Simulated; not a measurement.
The input, for the program:

```yaml
crystal:
  periodic: [false, false, false]
  atoms:
    - {symbol: P, position_ang: [0.000000, 0.000000, 0.000000]}
    - {symbol: H, position_ang: [0.000000, 0.000000, 1.220000]}
basis:
  gaussian: {orbitals: cc-pVDZ}
total_charge: -1
magnetization: {spin_polarized: false, initial_magnetization: 3}
correlation: {method: fic_nevpt4_sd, electrons: all, active_space: {window: {electrons: 5, orbitals: 8}, states: [{multiplicity: 4, weights: [1, 1, 1, 0.5]}, {multiplicity: 6, weights: [1]}], root: 0}}
```

```sh
$ dft run in.yaml --threads 1 --pin off --events-out ev --progress --plain --max-ram 2393MiB
```

Output:

```
397 factors; integrals over basis functions are off by at most 2.1e-7 eV
mean field evaluation 1: about -9279.7764 eV, gradient 1.3e1 eV
mean field evaluation 2: about -9279.7787 eV, gradient 1.3e1 eV
mean field evaluation 4: about -9280.7662 eV, gradient 6.7e-1 eV
mean field evaluation 8: about -9280.7717 eV, gradient 4.3e-4 eV
a density is far from that of the atoms, so the factors are made again for it
406 factors; integrals over basis functions are off by at most 8.7e-8 eV
mean field evaluation 16: about -9280.7067 eV, gradient 3.6e0 eV
mean field -9280.77166491 eV, -341.0620679524 hartree, gradient 9.8e-7 eV, S^2 3.750000; 1 other end points of the search recorded, 0 dependent functions left out
reference -9280.77166491 eV, -341.0620679524 hartree; 10, 7 occupied and 13, 16 virtual orbitals, 406 factors
state -9281.37333213 eV, -341.0841788150 hartree
state -9278.40266697 eV, -340.9750088841 hartree
state -9278.19458480 eV, -340.9673620052 hartree
state -9276.62234990 eV, -340.9095834384 hartree
state -9281.37333213 eV, -341.0841788150 hartree; corrected -9284.12451639 eV, -341.1852829718 hartree
state -9278.40266697 eV, -340.9750088841 hartree; corrected -9280.97777119 eV, -341.0696422185 hartree
state -9278.19458480 eV, -340.9673620052 hartree; corrected -9280.97213904 eV, -341.0694352408 hartree
state -9276.62234990 eV, -340.9095834384 hartree; corrected -9279.30141181 eV, -341.0080371476 hartree
state -9269.59077475 eV, -340.6511778177 hartree
state -9269.59077475 eV, -340.6511778177 hartree; corrected -9272.23133501 eV, -340.7482166175 hartree
Total energy: -9284.12451639 eV, -341.1852829718 hartree
```

Natural occupations, averaged over the states: 1.3249 1.2118 1.2079 0.8925 0.3361 0.0094 0.0094 0.0080.

Ran on 1 thread of Arm Neoverse V2, shared host: 8 s wall, 0.2 GiB peak host memory.
